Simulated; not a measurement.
Molecule: CF2, net charge 0, triplet state. This is an excited triplet: at this geometry the singlet lies 2.05 eV lower at RI-MP2/CBS(aug-cc-pVTZ,aug-cc-pVQZ)+[CCSD(T)-MP2]/aug-cc-pVTZ. 
Coordinates optimised at B3LYP-D3(BJ)/def2-TZVP:
```
C
F 1 1.3178
F 1 1.3178 2 119.61
```
Charge 0, spin multiplicity 3.

Basis-set convergence of Hartree-Fock and MP2 correlation energies (hartree) with the program. Correlated levels leave the core frozen unless marked. UHF or UKS for open shells. Spin-orbit coupling is left out. Non-relativistic.

| basis | functions | E(HF) | E(corr, MP2) |
|---|---|---|---|
| aug-cc-pVDZ | 69 | -236.64015 | -0.48816 |
| aug-cc-pVTZ | 138 | … | … |

Task: Complete the blanks.

Result: 
- aug-cc-pVTZ, E(HF): -236.70684
- aug-cc-pVTZ, E(corr, MP2): -0.61410
